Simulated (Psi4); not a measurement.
**B3LYP/cc-pVTZ run of SiHCl (SMILES [SiH]Cl)**

What is the energy change on altering one bond length of SiHCl at B3LYP/cc-pVTZ? 

The results are computed with Psi4 1.11.

5 further runs of the same task are left out: 3 that didn't finish, 2 set aside as unsound or not needed.

## 1. The molecule

SiHCl has 3 atoms, charge 0, and is taken as a singlet. As SMILES, `[SiH]Cl`. The shape is that of a PBE0-D4/def2-TZVP optimisation.

Bond lengths: Si1–Cl2 2.077 Å, Si1–H3 1.529 Å. Angles: Cl2–Si1–H3 94.7°.

## 2. Energy and forces at B3LYP/cc-pVTZ

File calc.dat:

```
memory 2.2 GB

molecule mol {
  Si    -0.548300     0.570970    -0.233910
  Cl     1.275420     0.352820     0.736230
  H     -0.727130    -0.923790    -0.502320
  symmetry c1
}

set basis cc-pVTZ
set puream true
set e_convergence 1e-09
set d_convergence 1e-08
set scf_type pk
set dft_radial_points 99
set dft_spherical_points 590

result, w = gradient('b3lyp', return_wfn=True)
oeprop(w, 'WIBERG_LOWDIN_INDICES', 'DIPOLE', 'QUADRUPOLE')
```

On the command line:

```console
$ psi4 -i calc.dat -o calc.out -n 1
```

calc.out:

```text
[...]
  Running in c1 symmetry.
[...]
  Nuclear repulsion =   68.835515998020284
[...]
  Multiplicity = 1
[...]
  Nalpha       = 16
  Nbeta        = 16
[...]
    Number of basis functions: 82
[...]
   @RKS iter   1:  -750.31152299692053   -2.69457e-01   3.80753e-03 ADIIS/DIIS
[...]
   @RKS iter  10:  -750.35023708215840   -2.50111e-12   3.59753e-09 DIIS
[...]
    Orbital Energies [Eh]
    ---------------------
    Doubly Occupied:
       1A   -101.560485     2A    -66.191400     3A     -9.467282
       4A     -7.226659     5A     -7.224516     6A     -7.221709
       7A     -5.328203     8A     -3.690665     9A     -3.686073
      10A     -3.680969    11A     -0.833833    12A     -0.511966
      13A     -0.384234    14A     -0.353536    15A     -0.343328
      16A     -0.250510
[...]
  @RKS Final Energy:  -750.35023708215840
   => Energetics <=
    Nuclear Repulsion Energy =             68.8355159980202842
    One-Electron Energy =               -1174.0907576884371792
    Two-Electron Energy =                 394.7797178838848140
    DFT Exchange-Correlation Energy =     -39.8747132756263483
    Empirical Dispersion Energy =           0.0000000000000000
    VV10 Nonlocal Energy =                  0.0000000000000000
    Total Energy =                       -750.3502370821584009
[...]
  -Total Gradient:
     Atom            X                  Y                   Z
    ------   -----------------  -----------------  -----------------
       1        0.007913953692    -0.000561040661     0.000000000000
       2       -0.008532101987     0.000468814311    -0.000000000000
       3        0.000619426981     0.000092591655     0.000000000000
[...]
 Multipole Moments:
 ------------------------------------------------------------------------------------
     Multipole            Electronic (a.u.)      Nuclear  (a.u.)        Total (a.u.)
 ------------------------------------------------------------------------------------
 L = 1.  Multiply by 2.5417464519 to convert [e a0] to [Debye]
 Dipole X            :          1.8105012           -2.2079082           -0.3974070
 Dipole Y            :          1.1704483           -1.2013293           -0.0308809
 Dipole Z            :         -0.0000000           -0.0000000           -0.0000000
 Magnitude           :                                                    0.3986050
 L = 2.  Multiply by 1.3450342976 to convert [e a0^2] to [Debye ang]
 Quadrupole XX       :       -143.7913049          124.0879605          -19.7033444
 Quadrupole XY       :          6.0108181           -5.5522892            0.4585289
[...]
```

It took 80 s on 1 thread of Intel Xeon at 2.50GHz (Skylake/Cascade Lake), shared host; peak memory 0.87 GiB.

## 3. The distorted shape at the same level

File job.py:

```python
import psi4

psi4.set_memory(2200000000)
psi4.set_num_threads(1)
psi4.set_output_file('clhsi.out', False)

mol = psi4.geometry("""
Si
Cl 1 2.700299
H 1 1.52916 2 94.70332
symmetry c1
no_reorient
no_com
""")

options = {'reference': 'rks', 'puream': True, 'e_convergence': 1e-09, 'd_convergence': 1e-08, 'scf_type': 'pk', 'dft_radial_points': 99, 'dft_spherical_points': 590}
psi4.set_options(options)

E, wfn = psi4.gradient('b3lyp/cc-pVTZ', molecule=mol, return_wfn=True)
psi4.oeprop(wfn, 'QUADRUPOLE', 'MAYER_INDICES', 'LOWDIN_CHARGES', title='B3LYP')
print('gradient / Eh bohr^-1')
print(E.np.round(6))
print(f'energy = {wfn.energy():.10f} Eh')
```

On the command line:

```console
$ python job.py
```

clhsi.out:

```text
[...]
  Running in c1 symmetry.
[...]
  Nuclear repulsion =   54.287718525836141
[...]
  Multiplicity = 1
[...]
  Nalpha       = 16
  Nbeta        = 16
[...]
    Number of basis functions: 82
[...]
   @RKS iter   1:  -750.23162106756479   -4.84827e-01   4.64229e-03 DIIS/ADIIS
[...]
   @RKS iter  12:  -750.30647025006203   -5.45697e-12   1.65686e-09 DIIS
[...]
    Orbital Energies [Eh]
    ---------------------
    Doubly Occupied:
       1A   -101.516781     2A    -66.246853     3A     -9.419957
       4A     -7.180696     5A     -7.176370     6A     -7.174744
       7A     -5.378690     8A     -3.741197     9A     -3.737324
      10A     -3.730994    11A     -0.753994    12A     -0.526782
      13A     -0.339085    14A     -0.298880    15A     -0.288255
      16A     -0.275746
[...]
  @RKS Final Energy:  -750.30647025006203
   => Energetics <=
    Nuclear Repulsion Energy =             54.2877185258361408
    One-Electron Energy =               -1145.2979234085119060
    Two-Electron Energy =                 380.4986480425138211
    DFT Exchange-Correlation Energy =     -39.7949134099002180
    Empirical Dispersion Energy =           0.0000000000000000
    VV10 Nonlocal Energy =                  0.0000000000000000
    Total Energy =                       -750.3064702500620342
[...]
  -Total Gradient:
     Atom            X                  Y                   Z
    ------   -----------------  -----------------  -----------------
       1       -0.000868122296     0.048618896998     0.000000000000
       2        0.001772921537    -0.051835114684    -0.000000000000
       3       -0.000904671292     0.003215808467    -0.000000000000
[...]
 Multipole Moments:
 ------------------------------------------------------------------------------------
     Multipole            Electronic (a.u.)      Nuclear  (a.u.)        Total (a.u.)
 ------------------------------------------------------------------------------------
 L = 1.  Multiply by 2.5417464519 to convert [e a0] to [Debye]
 Dipole X            :          1.3232019           -1.4276608           -0.1044588
 Dipole Y            :         -0.8863554            2.6541270            1.7677716
 Dipole Z            :          0.0000000            0.0000000            0.0000000
 Magnitude           :                                                    1.7708551
 L = 2.  Multiply by 1.3450342976 to convert [e a0^2] to [Debye ang]
 Quadrupole XX       :        -29.4072509            8.0986875          -21.3085634
 Quadrupole XY       :          8.0107571           -8.5867004           -0.5759433
[...]
```

Standard output:

```text
gradient / Eh bohr^-1
[[-0.000868  0.048619  0.      ]
 [ 0.001773 -0.051835 -0.      ]
 [-0.000905  0.003216 -0.      ]]
energy = -750.3064702501 Eh
```

It took 77 s on 1 thread of Intel Xeon at 2.50GHz (Skylake/Cascade Lake), shared host; peak memory 0.85 GiB.

## 4. Outcome

Level: B3LYP/cc-pVTZ.

```
                                                           quantity          value
                                          first shape: total energy  -750.35024 Eh
                                         first shape: dipole moment         1.01 D
                                           first shape: HOMO energy       -6.82 eV
                                           first shape: LUMO energy       -3.15 eV
                                         first shape: HOMO–LUMO gap        3.67 eV
                              first shape: largest force on an atom     0.439 eV/Å
                                      distorted shape: total energy  -750.30647 Eh
                                     distorted shape: dipole moment         4.50 D
                                       distorted shape: HOMO energy       -7.50 eV
                                       distorted shape: LUMO energy       -4.22 eV
                                     distorted shape: HOMO–LUMO gap        3.29 eV
                          distorted shape: largest force on an atom     2.667 eV/Å
energy change with the Si1–Cl2 bond stretched from 2.077 to 2.700 Å       1.191 eV
```

**Reading.** With the Si1–Cl2 bond stretched from 2.077 to 2.700 Å the energy rises by 1.19 eV (27 kcal/mol). The first shape isn't relaxed at this level, so the change isn't measured from a minimum. The largest force (first shape) is 0.44 eV/Å: the shape isn't a stationary point for this species at this level.
